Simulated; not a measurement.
Ligand exchange: CH7NSi + Mg(NH2)2 → SiN2H6 + Mg(CH3)(NH2)

Species: CH7NSi `CN[SiH3]`, singlet; Mg(NH2)2, singlet; SiN2H6 `NN[SiH3]`, singlet; Mg(CH3)(NH2), singlet. The partners trade CH3 for NH2: N–CH3 and Mg–NH2 bonds give way to N–NH2 and Mg–CH3.

Shapes, held fixed at every level: PBE0-D4/def2-TZVP. Flexible molecules stand in one conformer, not always the lowest. Programs: an electronic-structure code. Electronic energies: no zero-point or thermal term.

```json
{"level": "SPW92/def2-TZVPP", "kind": "LDA", "ΔE (kJ/mol)": "+150.0", "less CCSD(T)/def2-TZVPP": "-19.1", "core time (sum over the molecules)": "11 s"}
{"level": "r2SCAN-D4/def2-TZVPP", "kind": "meta-GGA", "ΔE (kJ/mol)": "+165.7", "less CCSD(T)/def2-TZVPP": "-3.4", "core time (sum over the molecules)": "32 s"}
{"level": "wB97X-V/def2-TZVPP", "kind": "range-separated hybrid", "ΔE (kJ/mol)": "+162.4", "less CCSD(T)/def2-TZVPP": "-6.7", "core time (sum over the molecules)": "53 s"}
{"level": "B2PLYP/def2-TZVPP", "kind": "double hybrid", "ΔE (kJ/mol)": "+168.5", "less CCSD(T)/def2-TZVPP": "-0.6", "core time (sum over the molecules)": "32 s"}
{"level": "CCSD(T)/def2-SVP", "kind": "coupled cluster or CI", "ΔE (kJ/mol)": "+169.6", "less CCSD(T)/def2-TZVPP": "+0.5", "core time (sum over the molecules)": "16 s"}
{"level": "CCSD/def2-TZVPP", "kind": "coupled cluster or CI", "ΔE (kJ/mol)": "+171.0", "less CCSD(T)/def2-TZVPP": "+1.9", "core time (sum over the molecules)": "–"}
{"level": "CCSD(T)/def2-TZVPP", "kind": "coupled cluster or CI", "ΔE (kJ/mol)": "+169.1", "less CCSD(T)/def2-TZVPP": "0.0", "core time (sum over the molecules)": "4.7 min"}
```

The highest level, CCSD(T)/def2-TZVPP, gives ΔE = +169.1 kJ/mol; the levels span +150.0 to +171.0. The column of differences is taken from that level and isn't an error. No measured value is set beside it here. Outer-core shells of Mg are correlated, in sets that cover them unevenly. Core time is wall time times threads, on shared x86 and Arm servers, and rough.

Cost: 27 timed runs behind this (inputs of 7 to 10 atoms) needed 0.7 s to 2.8 min of wall time each (median 3.6 s), on 2 threads (processor not recorded). For example: CCSD(T)/def2-SVP single point (4 runs), 1.1 to 3.6 s each; r2SCAN-D4/def2-TZVPP single point (4 runs), 2.4 to 7.5 s each; wB97X-V/def2-TZVPP single point (4 runs), 3.3 to 12 s each; CCSD(T)/def2-TZVPP single point (4 runs), 17 to 53 s each; PBE0-D4/def2-TZVP vibrational analysis (3 runs), 43 s to 2.8 min each. Each time covers all that its run computed. The program was a development build.
